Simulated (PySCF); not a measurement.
Species: C2H2F3O (doublet state).
Structure used (GFN2-xTB), in Å, numbered top down from 1:
```xyz
8
C2H2F3O angstrom
C      1.345   -0.159    0.004
O      0.190   -0.130    0.761
C     -0.934    0.136    0.110
F     -1.211   -0.754   -0.858
F     -1.951    0.127    0.957
F     -0.928    1.333   -0.498
H      2.211   -0.433    0.564
H      1.286   -0.111   -1.064
```

The hyperfine couplings belong to this conformer and change with its torsions.

Identity: `[CH2]OC(F)(F)F` [radical].

The calculation used UKS B3LYP, pcH-1 on C F H O, non-relativistic, mean-field spin-orbit, GIAO (PySCF 2.14.0). Geometry: GFN2-xTB, one conformer, isolated molecule. Couplings are sensitive to structure, and on GFN2-xTB geometries they can be far from those on DFT ones.

Count the α and β electrons and give S(S+1).

49 electrons with 2S = 1: 25 α and 24 β; S(S+1) = 0.75.

Mulliken spin populations, one withheld:

```tsv
atom	bound to	population
C1	O2, H7, H8	?
O2	C1, C3	+0.0672
C3	O2, F4, F5, F6	+0.0020
F4	C3	+0.0040
F5	C3	0.0000
F6	C3	+0.0045
H7	C1	-0.0452
H8	C1	-0.0433
```

Complete the table.

The populations add up to Nα − Nβ = 1, and the others sum to -0.0108, so C1 holds +1.011.

Sum the populations by element and by sign.

Carbon +1.01, oxygen +0.07, fluorine +0.01, hydrogen -0.09. The positive populations sum to 1.09, the negative ones to -0.09.

The run gives ⟨S²⟩ = 0.7535. What does that say of the overlap of α and β orbitals, and of the weight of higher spin?

Σ|⟨iα|jβ⟩|² over occupied orbitals = Nβ − [⟨S²⟩ − S(S+1)] = 24 − 0.0035 = 23.9965. If the quartet state (S + 1) were the only admixture, its weight would be 0.0035/(2S + 2) = 0.12 %.

What Fermi-contact NMR shifts do the couplings of C3, F4/F5/F6 imply at 298 K (Curie law, g = gₑ)?

δ = a_FC·h·gₑ μB S(S+1)/(3 g_N μN kT), with k/h = 20836.6 MHz/K:

```csv
nuclei,isotope,a_FC (MHz),g_N,contact shift (ppm)
C3,13C,-4.06,1.4048,-428
F4/F5/F6,19F,1.28,5.2577,+36
```

The sign follows the spin density at the nucleus: positive density means a positive shift. Entries for several nuclei are means.

Class means assume fast exchange of nuclei equivalent by connectivity; if that motion is slow, each nucleus keeps its own coupling. The three 19F nuclei of mean +1.3 MHz run from -3.4 to 4.5 MHz in the frozen geometry.

The PySCF run behind this (8 atoms in its input) took 13 s on one thread of Intel Xeon 6975P-C, with a peak memory of 0.56 GiB. The host was shared with other jobs.
